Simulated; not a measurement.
**Nudged elastic band run: CH7FSi**

Input:

```yaml
crystal:
  periodic: [false, false, false]
  atoms:
    - { symbol: Si, position_ang: [0.436014, -0.157275, -0.228574] }
    - { symbol: F, position_ang: [-0.038482, 0.211431, 1.274314] }
    - { symbol: H, position_ang: [1.884416, -0.437277, -0.17308] }
    - { symbol: H, position_ang: [0.18759, 1.030733, -1.068919] }
    - { symbol: C, position_ang: [-0.532054, -1.640958, -0.816422] }
    - { symbol: H, position_ang: [-0.352425, -2.503389, -0.170996] }
    - { symbol: H, position_ang: [-1.603952, -1.432666, -0.817336] }
    - { symbol: H, position_ang: [-0.237267, -1.911122, -1.833886] }
    - { symbol: H, position_ang: [-3.392139, 0.522945, 1.987599] }
    - { symbol: H, position_ang: [-2.645299, 0.497577, 1.983699] }
basis:
  gaussian: { orbitals: def2-SVP }
hamiltonian:
  xc: hf
neb:
  order_check: false
  images: 5
  f_tol: 0.05
  max_iterations: 3
  final_atoms:
    - { symbol: Si, position_ang: [-0.27902103, 0.25684285, -0.47547637] }
    - { symbol: F, position_ang: [-1.03274547, -0.93899964, 2.65146237] }
    - { symbol: H, position_ang: [0.99027213, 0.39056689, 0.27852754] }
    - { symbol: H, position_ang: [-0.15487649, 1.02169219, -1.74153636] }
    - { symbol: C, position_ang: [-0.69058764, -1.54855971, -0.80992723] }
    - { symbol: H, position_ang: [-0.81389163, -2.08440145, 0.13235172] }
    - { symbol: H, position_ang: [-1.61638923, -1.6390297, -1.38215924] }
    - { symbol: H, position_ang: [0.10738232, -2.03028073, -1.3789703] }
    - { symbol: H, position_ang: [-1.35747371, 0.89794865, 0.3267283] }
    - { symbol: H, position_ang: [-1.44626725, -0.14578034, 2.53539858] }
  initial_path:
    images:
      - { positions_ang: [[0.436014, -0.157275, -0.228574], [-0.038482, 0.211431, 1.274314], [1.884416, -0.437277, -0.17308], [0.18759, 1.030733, -1.068919], [-0.532054, -1.640958, -0.816422], [-0.352425, -2.503389, -0.170996], [-1.603952, -1.432666, -0.817336], [-0.237267, -1.911122, -1.833886], [-3.392139, 0.522945, 1.987599], [-2.645299, 0.497577, 1.983699]] }
      - { positions_ang: [[0.28924081, -0.10333078, -0.14244824], [-0.06701469, 0.15219681, 1.50483687], [1.72289537, -0.28890201, -0.23890777], [-0.0978437, 1.08154927, -0.88469354], [-0.6329189, -1.60639525, -0.75171328], [-0.69569337, -2.34895285, -0.04668966], [-1.58553516, -1.3757117, -1.02030662], [-0.18044277, -2.01648139, -1.56610396], [-2.8299415, 0.34864426, 1.48531563], [-2.21634409, 0.33738265, 1.79710955]] }
      - { positions_ang: [[0.14246762, -0.04938655, -0.05632247], [-0.09554737, 0.09296263, 1.73535974], [1.56137475, -0.14052702, -0.30473553], [-0.38327741, 1.13236553, -0.70046808], [-0.73378379, -1.5718325, -0.68700455], [-1.03896174, -2.1945167, 0.07761669], [-1.56711833, -1.31875741, -1.22327723], [-0.12361855, -2.12184079, -1.29832191], [-2.26774401, 0.17434352, 0.98303226], [-1.78738917, 0.17718829, 1.6105201]] }
      - { positions_ang: [[-0.00430557, 0.00455767, 0.02980329], [-0.12408006, 0.03372844, 1.96588261], [1.39985412, 0.00784796, -0.3705633], [-0.66871111, 1.1831818, -0.51624263], [-0.83464869, -1.53726975, -0.62229583], [-1.3822301, -2.04008055, 0.20192303], [-1.54870149, -1.26180311, -1.42624785], [-0.06679432, -2.22720018, -1.03053987], [-1.70554651, 4.278e-05, 0.48074889], [-1.35843426, 0.01699394, 1.42393065]] }
      - { positions_ang: [[-0.09587739, 0.08865273, -0.13862326], [-0.42696853, -0.29051425, 2.1944092], [1.26332679, 0.13542094, -0.15419969], [-0.49743291, 1.12935193, -0.92467387], [-0.78662834, -1.54103307, -0.68483963], [-1.19278395, -2.05485418, 0.17873259], [-1.57126407, -1.38754531, -1.41155165], [-0.00873544, -2.16156037, -1.14668334], [-1.58952224, 0.29934473, 0.42940869], [-1.38771192, -0.03726416, 1.79441996]] }
      - { positions_ang: [[-0.18744921, 0.17274779, -0.30704982], [-0.729857, -0.61475695, 2.42293578], [1.12679946, 0.26299391, 0.06216393], [-0.3261547, 1.07552206, -1.33310511], [-0.73860799, -1.54479639, -0.74738343], [-1.00333779, -2.06962782, 0.15554215], [-1.59382665, -1.5132875, -1.39685544], [0.04932344, -2.09592055, -1.26282682], [-1.47349798, 0.59864669, 0.3780685], [-1.41698959, -0.09152225, 2.16490927]] }
      - { positions_ang: [[-0.27902103, 0.25684285, -0.47547637], [-1.03274547, -0.93899964, 2.65146237], [0.99027213, 0.39056689, 0.27852754], [-0.15487649, 1.02169219, -1.74153636], [-0.69058764, -1.54855971, -0.80992723], [-0.81389163, -2.08440145, 0.13235172], [-1.61638923, -1.6390297, -1.38215924], [0.10738232, -2.03028073, -1.3789703], [-1.35747371, 0.89794865, 0.3267283], [-1.44626725, -0.14578034, 2.53539858]] }
```

Run as:

```bash
$ dft run input.yaml --threads 1 --pin off --max-ram 2048MiB --backend cpu --events-out ev --progress --plain --runs-dir out
```

Output, in part (warnings, iteration lines):

```
NEB end point (image 0): max|allowed force component| = 9.621e-3 eV/Å (the criterion of neb.relax_end_points is 1.000e-2)
NEB end point (image 6): max|allowed force component| = 6.618e-3 eV/Å (the criterion of neb.relax_end_points is 1.000e-2)
NEB iter   1: max|band force component| = 4.969e0 eV/Å  barrier→ = 4.1335 eV  barrier← = 3.1651 eV  Δτ_max = 0.2000 Å  (216 SCF iters)
NEB iter   2: max|band force component| = 2.849e0 eV/Å  barrier→ = 2.9612 eV  barrier← = 1.9928 eV  Δτ_max = 0.2000 Å  (148 SCF iters)
NEB iter   3: max|band force component| = 2.758e0 eV/Å  barrier→ = 2.6460 eV  barrier← = 1.6776 eV  Δτ_max = 0.1982 Å  (146 SCF iters)
Error: NEB band did not converge after 3 iterations: max|band force component| = 2.76e0 eV/Å (threshold 5.0e-2); raise `neb.max_iterations` in a new run, which can start from the last band evaluated (`neb.initial_path`, with `crystal.atoms` and `neb.final_atoms` set to its first and last images), …
```

The run ended unconverged. The band didn't meet its force threshold, so its energies are provisional: the largest band force was still 2.76 eV/Å, and over the last iterations the top moved between 2.65 and 4.13 eV. The orbitals stay closed-shell, which can raise the energy where a bond breaks towards radicals; this wasn't checked here.

Final band (atoms are numbered from 1 in the order of the input):

| image | path coordinate (Å) | energy (kcal/mol) | Si1–F2 (Å) | H9–H10 (Å) | Si1–H9 (Å) |
| --- | --- | --- | --- | --- | --- |
| 0 | 0.00 | 0.0 | 1.62 | 0.75 | 4.48 |
| 1 | 1.12 | 1.0 | 1.63 | 0.74 | 3.80 |
| 2 | 2.23 | 5.5 | 1.62 | 0.73 | 2.99 |
| 3 | 3.34 | 37.1 | 1.69 | 0.69 | 2.00 |
| 4 | 4.42 | 61.0 | 2.36 | 1.38 | 1.55 |
| 5 | 5.54 | 26.4 | 3.07 | 1.72 | 1.49 |
| 6 | 6.67 | 22.3 | 3.43 | 2.44 | 1.49 |

Run time: 17 s on 1 thread of Arm Neoverse V1 (shared host), peak memory 0.12 GiB.
